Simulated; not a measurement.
A structure drawn as `CC(F)=C=N`, with this starting geometry:

```xyz
9

C    -1.322   -0.367   -0.053
C     0.171   -0.349   -0.232
F     0.676   -1.351   -0.931
C     1.015    0.512    0.162
N     1.723    1.353    0.645
H    -1.534   -0.335    1.033
H    -1.767   -1.180   -0.538
H    -1.714    0.600   -0.496
H     2.752    1.118    0.411
```

The species carries charge 0 and has multiplicity 1.

Q: Does it keep its bonds when the program relaxes it at PBE-D4/def2-SVP and then PBE0-D4/def2-TZVP?

A: Yes, every drawn bond is still there and no new one forms.

Q: Give the relaxed structure. (An estimate is asked.)

A: The calculation gave: 
```xyz
9

C     0.801   -0.999   -0.224
C     0.034    0.234   -0.511
F     0.323    0.829   -1.693
C    -0.857    0.792    0.271
N    -1.783    1.207    0.956
H     0.505   -1.414    0.740
H     1.875   -0.793   -0.201
H     0.614   -1.752   -0.997
H    -1.511    1.897    1.659
```
All modes are real.

Atoms count as bonded under 1.1 times the sum of their covalent radii (H–H under 0.85 Å, pairs among N, O and F under 1.55 Å), and a drawn bond as lost past 1.3 times.

Wall times of runs on this molecule (9 atoms): PBE0-D4/def2-SVP single point, 1.2 s; PBE0-D4/def2-TZVP relaxation, 37 s; PBE0-D4/def2-TZVP vibrational analysis, 2.3 min. They ran on 2 threads of Arm Neoverse V2. The hosts were shared with other jobs. The program was a development build.
